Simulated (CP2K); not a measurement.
# CF3 (trifluoromethyl radical) at GFN1-xTB, part 2 of 2

CP2K 2026.2. The steps go on from the part before.

## (3) The distorted shape, same level

calc.inp reads:

```
&force_eval
    method QS
    &dft
        multiplicity 2
        unrestricted_kohn_sham T
        ! Quickstep
        &qs
            method XTB
            eps_default 1.0E-10
            &xtb
                gfn_type TBLITE
                &tblite
                    method GFN1
                &end tblite
                check_atomic_charges F
            &end xtb
        &end qs
        &poisson
            periodic NONE
            poisson_solver ANALYTIC
        &end poisson
        &scf
            scf_guess ATOMIC
            eps_scf 1.0E-07
            max_scf 150
            added_mos 8
            &diagonalization
                algorithm STANDARD
            &end diagonalization
            &mixing
                method DIRECT_P_MIXING
                alpha 0.4
            &end mixing
            &smear ON
                method FERMI_DIRAC
                electronic_temperature [K] 300
                fixed_magnetic_moment 1.0
            &end smear
        &end scf
        ! extra output
        &print
            &moments
                periodic F
                reference COM
                max_moment 1
            &end moments
            &mo ON
                energies T
                occupation_numbers T
                ndigits 6
                &each
                    qs_scf 0
                &end each
                add_last NUMERIC
            &end mo
            &hirshfeld OFF
            &end hirshfeld
        &end print
    &end dft
    &subsys
        &cell
            abc 14.1 14.1 12.6
            periodic NONE
        &end cell
        &coord
            F      6.017722     7.070257     6.617447
            C      7.383878     6.973200     5.982553
            F      8.082278     5.987800     6.496553
            F      8.031478     8.112200     6.063353
        &end coord
    &end subsys
&end force_eval

&global
    project_name calc
    run_type ENERGY
    print_level MEDIUM
&end global
```

Launch:

```console
$ OMP_NUM_THREADS=1 cp2k.psmp -i calc.inp -o calc.out
```

Output:

```text
CP2K| version string:                                       CP2K version 2026.2
 CP2K| Input file name                                                  calc.inp

 GLOBAL| Basis set file name                                           BASIS_SET
 GLOBAL| Potential file name                                           POTENTIAL
 GLOBAL| Coordinate file name                                      __STD_INPUT__
 GLOBAL| Method name                                                        CP2K
 GLOBAL| Project name                                                       calc
 GLOBAL| Run type                                                         ENERGY
 GLOBAL| FFT library                                                       FFTW3
 GLOBAL| Diagonalization library                                       ScaLAPACK
 GLOBAL| Global print level                                               MEDIUM
 GLOBAL| Total number of message passing processes                             1
 GLOBAL| Number of threads for this process                                    1
 GLOBAL| CPU model name                                                  UNKNOWN

 CELL| Volume [angstrom^3]:                                          2505.006000
 CELL| Vector a [angstrom]:      14.100     0.000     0.000   |a| =    14.100000
 CELL| Vector b [angstrom]:       0.000    14.100     0.000   |b| =    14.100000
 CELL| Vector c [angstrom]:       0.000     0.000    12.600   |c| =    12.600000
 CELL| Angle (b,c), alpha [degree]:                                    90.000000
 CELL| Angle (a,c), beta  [degree]:                                    90.000000
 CELL| Angle (a,b), gamma [degree]:                                    90.000000
 CELL| Numerically orthorhombic:                                             YES
 CELL| Periodicity                                                          NONE

 GENERATE|  Preliminary Number of Bonds generated:                             0
 GENERATE|  Achieved consistency in connectivity generation.

                  #####   #####        #     #   #     #       #
                 #     # #     #      #    ##### #     #   # #####  ####
                 #     # #           #       #   ###   #       #   #    #
                 #     #  #####     #        #   #  #  #   #   #   ######
                 #   # #       #   #         #   #   # #   #   #   #
                 #    #  #     #  #          #   #  #  # # #   #    #   #
                  #### #  #####  #           #   ###   ##  #   #     ###

                                   GFN1-xTB
                                 Version 0.0

 *** WARNING in qs_environment.F:2191 :: More ADDED_MOs requested for beta ***
 *** spin than available.                                                  ***

 xTB| Parameter file                                             xTB1_parameters
 xTB| Basis expansion STO-NG                                                   6
 xTB| Basis expansion STO-NG for Hydrogen                                      4
 xTB| Repulsive pair potential accuracy                               0.1000E-09
 xTB| Repulsive enhancement factor                                      0.000000
 xTB| Halogen interaction potential                                            T
 xTB| Halogen interaction potential cutoff radius                         20.000
 xTB| Nonbonded interactions                                                   F
 xTB| vdW potential type:                                              DFTD3(BJ)
 xTB| D3 Dispersion: Parameter                                         dftd3.dat
 xTB| Huckel constants ks kp kd                        1.850     2.250     2.000
 xTB| Huckel constants ksp k2sh                                  2.080     2.850
 xTB| Mataga-Nishimoto exponent                                            2.000
 xTB| Repulsion potential exponent                                         1.500
 xTB| Coordination number scaling kcn(s) kcn(p) kc     0.006    -0.003    -0.005
 xTB| Electronegativity scaling                                           -0.007
 xTB| Halogen potential scaling kxr kx2                          1.300     0.440
 xTB| SCC mixer:                                                       AUTO
 xTB| tblite accuracy:                                                 1.000E+00
 xTB| tblite SCC mixer damping:                                            0.400
 xTB| tblite SCC mixer iterations:                                           250
 xTB| tblite SCC mixer memory:                                               250
 xTB| tblite SCC mixer solver:                                         GVD
 xTB| tblite SCC mixer omega0:                                         1.000E-02
 xTB| tblite SCC mixer min weight:                                     1.000E+00
 xTB| tblite SCC mixer max weight:                                     1.000E+05
 xTB| tblite SCC mixer weight factor:                                  1.000E-02

 ATOMIC KIND INFORMATION

  1. Atomic kind: F                                     Number of atoms:       3

     Orbital Basis Set                                                 F _STO-6G

       Number of orbital shell sets:                                           2
       Number of orbital shells:                                               2
       Number of primitive Cartesian functions:                               12
       Number of Cartesian basis functions:                                    4
       Number of spherical basis functions:                                    4
       Norm type:                                                              3

     AE Potential information for                                       Fluorine
       Gaussian exponent of the core charge distribution:               3.858025
       Electronic configuration (s p d ...):                       2   5   0   0

  2. Atomic kind: C                                     Number of atoms:       1

     Orbital Basis Set                                                 C _STO-6G

       Number of orbital shell sets:                                           2
       Number of orbital shells:                                               2
       Number of primitive Cartesian functions:                               12
       Number of Cartesian basis functions:                                    4
       Number of spherical basis functions:                                    4
       Norm type:                                                              3

     AE Potential information for                                         Carbon
       Gaussian exponent of the core charge distribution:               3.373250
       Electronic configuration (s p d ...):                       2   2   0   0

 MOLECULE KIND INFORMATION

 All atoms are their own molecule, skipping detailed information

 TOTAL NUMBERS AND MAXIMUM NUMBERS

  Total number of            - Atomic kinds:                                   2
                             - Atoms:                                          4
                             - Shell sets:                                     8
                             - Shells:                                         8
                             - Primitive Cartesian functions:                 48
                             - Cartesian basis functions:                     16
                             - Spherical basis functions:                     16

  Maximum angular momentum of the orbital basis functions:                     1

 MODULE QUICKSTEP: ATOMIC COORDINATES IN ANGSTROM

   Atom Kind Element         X             Y             Z       Z(eff)     Mass
      1    1 F     9      6.017722      7.070257      6.617447   7.0000  18.9984
      2    2 C     6      7.383878      6.973200      5.982553   4.0000  12.0107
      3    1 F     9      8.082278      5.987800      6.496553   7.0000  18.9984
      4    1 F     9      8.031478      8.112200      6.063353   7.0000  18.9984

 SCF PARAMETERS         Density guess:                                    ATOMIC
                        --------------------------------------------------------
                        max_scf:                                             150
                        max_scf_history:                                       0
                        max_diis:                                              4
                        --------------------------------------------------------
                        eps_scf:                                        1.00E-07
                        eps_scf_history:                                0.00E+00
                        eps_diis:                                       1.00E-01
                        eps_eigval:                                     1.00E-05
                        --------------------------------------------------------
                        level_shift [a.u.]:                             0.000000
                        added MOs                                         3    4
                        --------------------------------------------------------
                        Mixing method:                           DIRECT_P_MIXING
                        --------------------------------------------------------
                        Smear method:                                FERMI_DIRAC
                        Electronic temperature [K]:                        300.0
                        Electronic temperature [a.u.]:                  9.50E-04
                        Accuracy threshold:                             1.00E-10
                        Fixed magnetic moment set to:                        1.0
                        --------------------------------------------------------
                        No outer SCF

 PW_GRID| Information for grid number                                          1
 PW_GRID| Cutoff [a.u.]                                                      1.0
 PW_GRID| spherical cutoff:                                                   NO
 PW_GRID|   Bounds   1             -6       5                Points:          12
 PW_GRID|   Bounds   2             -6       5                Points:          12
 PW_GRID|   Bounds   3             -6       5                Points:          12
 PW_GRID| Volume element (a.u.^3)   9.783         Volume (a.u.^3)     16904.6186
 PW_GRID| Grid span                                                    FULLSPACE

 POISSON| Solver                                                        ANALYTIC
 POISSON| Periodicity                                                       NONE

 Extrapolation method: initial_guess

 Spin 1

 Number of electrons:                                                         13
 Number of occupied orbitals:                                                 13
 Number of molecular orbitals:                                                16

 Spin 2

 Number of electrons:                                                         12
 Number of occupied orbitals:                                                 12
 Number of molecular orbitals:                                                16

 Number of orbital functions:                                                 16
 Number of independent orbital functions:                                     16

 SCF WAVEFUNCTION OPTIMIZATION

  Step     Update method      Time    Convergence         Total energy    Change
  ------------------------------------------------------------------------------
     1 TBLite/Diag 0.40E+00    0.0     0.82139471       -15.9305330744 -1.59E+01
     2 TBLite/Diag 0.40E+00    0.0     0.84961464       -17.1996623139 -1.27E+00
     3 TBLite/Diag 0.40E+00    0.0     0.10587082       -17.4074498041 -2.08E-01
     4 TBLite/Diag 0.40E+00    0.0     0.02457016       -17.3837243903  2.37E-02
     5 TBLite/Diag 0.40E+00    0.0     0.05816065       -17.4281613474 -4.44E-02
     6 TBLite/Diag 0.40E+00    0.0     0.06560189       -17.4485234852 -2.04E-02
     7 TBLite/Diag 0.40E+00    0.0     0.00707625       -17.4483343186  1.89E-04
     8 TBLite/Diag 0.40E+00    0.0     0.01560629       -17.4482232010  1.11E-04
     9 TBLite/Diag 0.40E+00    0.0     0.00491729       -17.4484782361 -2.55E-04
    10 TBLite/Diag 0.40E+00    0.0     0.00402847       -17.4485501320 -7.19E-05
    11 TBLite/Diag 0.40E+00    0.0     0.00004983       -17.4485502168 -8.48E-08
    12 TBLite/Diag 0.40E+00    0.0     0.00007710       -17.4485502817 -6.49E-08
    13 TBLite/Diag 0.40E+00    0.0     0.00005988       -17.4485503009 -1.92E-08
    14 TBLite/Diag 0.40E+00    0.0     0.00000354       -17.4485503010 -6.25E-11
    15 TBLite/Diag 0.40E+00    0.0     0.00000079       -17.4485503010 -2.42E-12
    16 TBLite/Diag 0.40E+00    0.0     0.00000004       -17.4485503010  7.11E-15

  *** SCF run converged in    16 steps ***

  Core Hamiltonian energy:                                    -17.51116312091417
  Repulsive potential energy:                                   0.02438558343829
  Electrostatic energy:                                         0.04624791689755
  Self-consistent dispersion energy:                            0.00000000000000
  Non-self consistent dispersion energy:                       -0.00045684865539
  Correction for halogen bonding:                               0.00000000000000
  Electronic entropic energy:                                  -0.00000000000000
  Fermi energy:                                                -0.35551599563870

  Total energy:                                               -17.44855030099967
  Total energy (extrapolated to T->0):                        -17.44855030099967

 MULLIKEN POPULATION ANALYSIS

 # Atom  Element  Kind  Atomic population (alpha,beta)   Net charge  Spin moment
      1   F          1           3.662910     3.584469    -0.247380     0.078441
      3   F          1           3.620593     3.547977    -0.168570     0.072616
      4   F          1           3.620618     3.548007    -0.168625     0.072610
      2   C          2           2.095879     1.319547     0.584574     0.776333
 # Total charge and spin        13.000000    12.000000     0.000000

 TB_DIPOLE| Dipole type                                             non-periodic
 TB_DIPOLE| Ref. Point [Bohr]      13.94302063      13.30784786      11.94516097
 TB_DIPOLE| Moment [a.u.]           0.20981334      -0.09442081      -0.48628219
 TB_DIPOLE| Moment [Debye]          0.53329227      -0.23999375      -1.23600593
 TB_DIPOLE| Derivative [a.u.]       0.00000000       0.00000000       0.00000000

 MO| ALPHA EIGENVALUES AND OCCUPATION NUMBERS
 MO|
 MO|  Index      Eigenvalue [a.u.]        Eigenvalue [eV]             Occupation
 MO|      1              -0.949366             -25.833575               1.000000
 MO|      2              -0.946805             -25.763871               1.000000
 MO|      3              -0.879241             -23.925369               1.000000
[... 12 lines of this table left out ...]
 MO|     16               0.018146               0.493778               0.000000
 MO| Sum:                                                              13.000000
 MO| E(Fermi):           -0.249308 a.u.         -6.784025 eV
 MO| Band gap:            0.238498 a.u.          6.489855 eV

 MO| BETA EIGENVALUES AND OCCUPATION NUMBERS
 MO|
 MO|  Index      Eigenvalue [a.u.]        Eigenvalue [eV]             Occupation
 MO|      1              -0.938969             -25.550639               1.000000
 MO|      2              -0.937481             -25.510158               1.000000
 MO|      3              -0.870147             -23.677907               1.000000
[... 12 lines of this table left out ...]
 MO|     16               0.044043               1.198466               0.000000
 MO| Sum:                                                              12.000000
 MO| E(Fermi):           -0.461724 a.u.        -12.564139 eV
 MO| Band gap:            0.137526 a.u.          3.742278 eV

 ENERGY| Total FORCE_EVAL ( QS ) energy [hartree]            -17.448550300999671

 MEMORY| Estimated peak process memory [MiB]                                 143

 -------------------------------------------------------------------------------
 ----                             MULTIGRID INFO                            ----
 -------------------------------------------------------------------------------
 total grid count     :           600              cutoff [a.u.]            1.00

 -------------------------------------------------------------------------------
 -                                                                             -
 -                                T I M I N G                                  -
 -                                                                             -
 -------------------------------------------------------------------------------
 SUBROUTINE                       CALLS  ASD         SELF TIME        TOTAL TIME
                                MAXIMUM       AVERAGE  MAXIMUM  AVERAGE  MAXIMUM
 CP2K                                 1  1.0    0.003    0.003    0.043    0.043
 qs_energies                          1  2.0    0.000    0.000    0.035    0.035
 scf_env_do_scf                       1  3.0    0.000    0.000    0.033    0.033
 scf_env_do_scf_inner_loop           16  4.0    0.001    0.001    0.033    0.033
 qs_scf_new_mos                      16  5.0    0.000    0.000    0.028    0.028
 calculate_dm_sparse                 34  6.0    0.000    0.000    0.018    0.018
 cp_dbcsr_plus_fm_fm_t               34  7.0    0.000    0.000    0.017    0.017
 dbcsr_multiply_generic              34  8.0    0.001    0.001    0.013    0.013
 make_m2s                            68  9.0    0.000    0.000    0.007    0.007
 copy_dbcsr_to_fm                    64  6.4    0.000    0.000    0.006    0.006
 qs_diis_b_step                      15  6.0    0.000    0.000    0.005    0.005
 dbcsr_complete_redistribute        131  8.2    0.002    0.002    0.005    0.005
 qs_init_subsys                       1  2.0    0.002    0.002    0.004    0.004
 copy_fm_to_dbcsr                    67  8.0    0.000    0.000    0.003    0.003
 dbcsr_finalize                     451 10.1    0.001    0.001    0.003    0.003
 -------------------------------------------------------------------------------

 -------------------------------------------------------------------------------
```

Run time: 0.28 s. Hardware: 1 thread of Arm Neoverse V1, shared host.

## (4) Results

This closing draws on all 2 parts.

Level: GFN1-xTB.

| quantity | value |
| --- | --- |
| first shape: total energy | -17.46500 Eh |
| first shape: dipole moment (from atomic charges alone) | 1.12 D |
| first shape: HOMO energy (highest over α and β) | -11.68 eV |
| first shape: LUMO energy (lowest over α and β) | -10.97 eV |
| first shape: dispersion energy | -1.20 kJ/mol |
| distorted shape: total energy | -17.44855 Eh |
| distorted shape: dipole moment (from atomic charges alone) | 1.37 D |
| distorted shape: HOMO energy (highest over α and β) | -12.38 eV |
| distorted shape: LUMO energy (lowest over α and β) | -11.67 eV |
| distorted shape: dispersion energy | -1.20 kJ/mol |
| energy change with the F1–C2 bond stretched from 1.313 to 1.510 Å | 0.448 eV |

With the F1–C2 bond stretched from 1.313 to 1.510 Å the energy rises by 0.45 eV (10.3 kcal/mol). The first shape isn't relaxed at this level, so the change isn't measured from a minimum. The dipole (first shape) comes from point charges on the atoms alone, without atomic dipoles, so it is partial. The dipole (distorted shape) comes from point charges on the atoms alone, without atomic dipoles, so it is partial.
